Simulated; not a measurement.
Solid ammonia, treated with BLYP (plane waves, PAW).

Settings: plane-wave cutoff 520 eV, 8×8×8 k mesh, Fermi–Dirac smearing 0.01 eV, scalar-relativistic PAW data made under PBE.

Response to compression and expansion:

Shape and atoms are relaxed at each volume.

```tsv
V (Å³/atom)	P (GPa)	direct gap at Γ (eV)
9.534	0.19	4.150
9.732	0.09	4.127
9.931	0.00	4.105
10.130	-0.07	4.086
10.328	-0.13	4.067
```

A straight line through the gaps at Γ against ln V gives a volume deformation potential dE_g(Γ)/d ln V of -1.0 eV: the gap at Γ widens under compression.

Note: for a layered or molecular solid the relaxed cell lies over 5 % above the published volume, where the minimum can be shallow; the cell comes from a level without a dispersion term, which matters for the spacing of layers, chains or molecules; the bulk modulus comes from volumes at which shape and atoms were relaxed.

The program is a first-principles code.
